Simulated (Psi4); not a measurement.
**NO2 (nitrogen dioxide) at UB3LYP/pcseg-2 (sweep point 3)**

What is the vertical ionisation energy of NO2 (nitrogen dioxide) at UB3LYP/pcseg-2 (sweep point 3)? Input form: a Python script.

Program for the calculation: Psi4 1.11.

**1. The structure to begin with**

NO2 has 3 atoms, charge 0, and is taken as a doublet. SMILES: `[O]N=O`. The coordinates come from a GFN2-xTB relaxation.

Bond lengths: O1–N2 1.181 Å, N2–O3 1.181 Å. Angles: O1–N2–O3 137.9°.

**2. A single-point energy at UB3LYP/pcseg-2 (sweep point 3)**

job.py

```python
import psi4

psi4.set_memory(1600000000)
psi4.set_num_threads(1)
psi4.set_output_file('no2.out', False)

mol = psi4.geometry("""
0 2
O      0.201690    -1.092400    -0.004860
N     -0.247880    -0.008390    -0.136210
O      0.046180     1.100790     0.141070
symmetry c1
""")

psi4.set_options({
    'basis': 'pcseg-2',
    'reference': 'uks',
    'puream': True,
    'scf_type': 'pk',
    'dft_radial_points': 99,
    'dft_spherical_points': 590,
    'maxiter': 150,
})

result = psi4.energy("B3LYP")
print(f'B3LYP energy: {result:.10f} Eh')
```

Run with:

```bash
$ python job.py
```

no2.out:

```text
[...]
  Running in c1 symmetry.
[...]
  Nuclear repulsion =   65.567001235854448
[...]
  Multiplicity = 2
[...]
  Nalpha       = 12
  Nbeta        = 11
[...]
    Number of basis functions: 90
[...]
   @UKS iter   1:  -205.08009340472913   -1.21256e-01   5.66699e-03 DIIS/ADIIS
[...]
   @UKS iter   9:  -205.16324626785249   -5.61133e-09   2.19902e-07 DIIS
[...]
   @S^2 Observed:                7.533920618E-01
[...]
    Orbital Energies [Eh]
    ---------------------
    Alpha Occupied:
       1A    -19.244919     2A    -19.244830     3A    -14.570035
       4A     -1.305221     5A     -1.162715     6A     -0.684329
       7A     -0.597445     8A     -0.587744     9A     -0.587667
      10A     -0.400321    11A     -0.394301    12A     -0.285774
    Alpha Virtual:
      13A     -0.093510    14A      0.115680    15A      0.174193
      16A      0.213777    17A      0.225254    18A      0.258182
      19A      0.326620    20A      0.331350    21A      0.363432
      22A      0.391650    23A      0.412541    24A      0.420669
      25A      0.512856    26A      0.717140    27A      0.780995
[...]
  @UKS Final Energy:  -205.16324626785249
   => Energetics <=
    Nuclear Repulsion Energy =             65.5670012358544483
    One-Electron Energy =                -409.9121540246018753
    Two-Electron Energy =                 158.5723321567335518
    DFT Exchange-Correlation Energy =     -19.3904256358385858
    Empirical Dispersion Energy =           0.0000000000000000
    VV10 Nonlocal Energy =                  0.0000000000000000
    Total Energy =                       -205.1632462678524860
[...]
 Multipole Moments:
 ------------------------------------------------------------------------------------
     Multipole            Electronic (a.u.)      Nuclear  (a.u.)        Total (a.u.)
 ------------------------------------------------------------------------------------
 L = 1.  Multiply by 2.5417464519 to convert [e a0] to [Debye]
 Dipole X            :         -0.1207602            0.0020984           -0.1186619
 Dipole Y            :         -0.0029079            0.0000625           -0.0028454
 Dipole Z            :          0.0000000            0.0000000            0.0000000
 Magnitude           :                                                    0.1186960
[...]
```

On the terminal:

```text
B3LYP energy: -205.1632462679 Eh
```

It took 13 s on 1 thread of Intel Xeon Platinum 8175M at 2.50GHz (Skylake/Cascade Lake), shared host; peak memory 0.74 GiB.

**3. The singlet cation**

no2.py

```python
import psi4

psi4.set_memory(1600000000)
psi4.set_num_threads(1)
psi4.core.set_output_file('no2.out', False)

geom = psi4.geometry("""
1 1
O      0.201690    -1.092400    -0.004860
N     -0.247880    -0.008390    -0.136210
O      0.046180     1.100790     0.141070
symmetry c1
""")

psi4.set_options({
    'puream': True,
    'scf_type': 'pk',
    'dft_radial_points': 99,
    'dft_spherical_points': 590,
})

e_tot, wfn = psi4.energy('b3lyp/pcseg-2', molecule=geom, return_wfn=True)
print(f'b3lyp/pcseg-2 energy: {e_tot:.10f} Eh')
```

Run with:

```bash
$ python no2.py
```

no2.out:

```text
[...]
  Running in c1 symmetry.
[...]
  Nuclear repulsion =   65.567001235854448
[...]
  Multiplicity = 1
[...]
  Nalpha       = 11
  Nbeta        = 11
[...]
    Number of basis functions: 90
[...]
   @RKS iter   1:  -204.65286781383756    3.05969e-01   5.63037e-03 DIIS/ADIIS
[...]
   @RKS iter   8:  -204.74634185597006   -7.13069e-09   1.29884e-07 DIIS
[...]
    Orbital Energies [Eh]
    ---------------------
    Doubly Occupied:
       1A    -19.656491     2A    -19.656406     3A    -14.987443
       4A     -1.678002     5A     -1.537226     6A     -1.031264
       7A     -0.949671     8A     -0.947524     9A     -0.939018
      10A     -0.751863    11A     -0.741593
[...]
  @RKS Final Energy:  -204.74634185597006
   => Energetics <=
    Nuclear Repulsion Energy =             65.5670012358544483
    One-Electron Energy =                -401.2143432939568015
    Two-Electron Energy =                 149.9120138499184236
    DFT Exchange-Correlation Energy =     -19.0110136477861253
    Empirical Dispersion Energy =           0.0000000000000000
    VV10 Nonlocal Energy =                  0.0000000000000000
    Total Energy =                       -204.7463418559700585
[...]
 Multipole Moments:
 ------------------------------------------------------------------------------------
     Multipole            Electronic (a.u.)      Nuclear  (a.u.)        Total (a.u.)
 ------------------------------------------------------------------------------------
 L = 1.  Multiply by 2.5417464519 to convert [e a0] to [Debye]
 Dipole X            :         -0.2043766            0.0020984           -0.2022782
 Dipole Y            :         -0.0056558            0.0000625           -0.0055933
 Dipole Z            :          0.0000000            0.0000000            0.0000000
 Magnitude           :                                                    0.2023555
[...]
```

On the terminal:

```text
b3lyp/pcseg-2 energy: -204.7463418560 Eh
```

Wall time 9.3 s (1 thread of Intel Xeon Platinum 8175M at 2.50GHz (Skylake/Cascade Lake), shared host); peak memory 0.74 GiB.

**4. What came out**

Level: UB3LYP/pcseg-2 (sweep point 3).

| quantity | value |
| --- | --- |
| doublet NO2: total energy | -205.16325 Eh |
| doublet NO2: dipole moment | 0.30 D |
| doublet NO2: HOMO energy (highest over α and β) | -7.78 eV |
| doublet NO2: LUMO energy (lowest over α and β) | -3.90 eV |
| doublet NO2: ⟨S²⟩ | 0.753 |
| singlet cation: total energy | -204.74634 Eh |
| singlet cation: HOMO energy | -20.18 eV |
| singlet cation: LUMO energy | -14.96 eV |
| singlet cation: HOMO–LUMO gap | 5.22 eV |
| vertical ionisation energy (to the singlet cation) | 11.345 eV |

**Reading.** The vertical ionisation energy comes to 11.34 eV (262 kcal/mol). Only the singlet of the ionised species was computed; a triplet could lie lower.
